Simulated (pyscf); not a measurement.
H₃C–CH₂–Cl + I⁻ → Cl⁻ + H₃C–CH₂–I, a substitution at C (singlet surface; C–Cl broken, C–I formed). PySCF, gas phase, ωB97X-D3(BJ)/def2-SVPD geometries. Energies in kcal/mol from the separated reactants.

Small-basis levels: PySCF, no dispersion term, spherical d functions. AM1 to PM7: differences of heats of formation from MOPAC. GFN2-xTB: tblite. Cost: rough CPU time at the saddle relative to B3LYP/6-31G*+LANL2DZ, from one job on a shared machine.

```csv
level,barrier,reaction energy,cost
HF/6-31G*+LANL2DZ,17.9,+23.6,0.08
MP2/6-31G*+LANL2DZ,19.7,+19.5,0.1
SVWN5/6-31G*+LANL2DZ,2.1,+24.3,0.8
PBE/6-31G*+LANL2DZ,…,+22.5,1
B3LYP/6-31G*+LANL2DZ,8.4,+22.0,1
M06-2X/6-31G*+LANL2DZ,10.4,+21.1,2
PBE/def2-SVP,…,+35.4,2
B3LYP/def2-SVP,11.8,+36.0,2
GFN2-xTB,5.5,+9.1,–
AM1,8.4,-9.3,–
PM3,24.3,+42.2,–
PM6,0.9,+7.9,–
ωB97M-D3(BJ)/def2-TZVPD,…,+16.0,–
```

Q: Complete the blanks.

A: 
- PBE/6-31G*+LANL2DZ, barrier: 4.7
- PBE/def2-SVP, barrier: 7.3
- ωB97M-D3(BJ)/def2-TZVPD, barrier: 14.1

Against the last row the barrier runs from -13.2 (PM6) to +10.2 kcal/mol (PM3). ωB97M-D3(BJ)/def2-TZVPD has limits of its own. On the reactant side the descent ends in a bound adduct, 9.0 kcal/mol under the separated species and 23.1 kcal/mol under the saddle at ωB97X-D3(BJ)/def2-TZVPD. On the product side the descent ends in a bound adduct, 12.0 kcal/mol under the separated species and 11.8 kcal/mol under the saddle at ωB97X-D3(BJ)/def2-TZVPD. At ωB97M-D3(BJ) the saddle lies under the separated products, which points to a path from their complex (located at ωB97X-D3(BJ) alone), and parting the products costs more than the saddle. One saddle was located; it need not be the lowest between these sides. The angle at the attacked C is 163°. Iodine carries the def2 core potential in the def2 bases and the LANL2DZ one in the 6-31G*+LANL2DZ rows, without spin-orbit coupling.
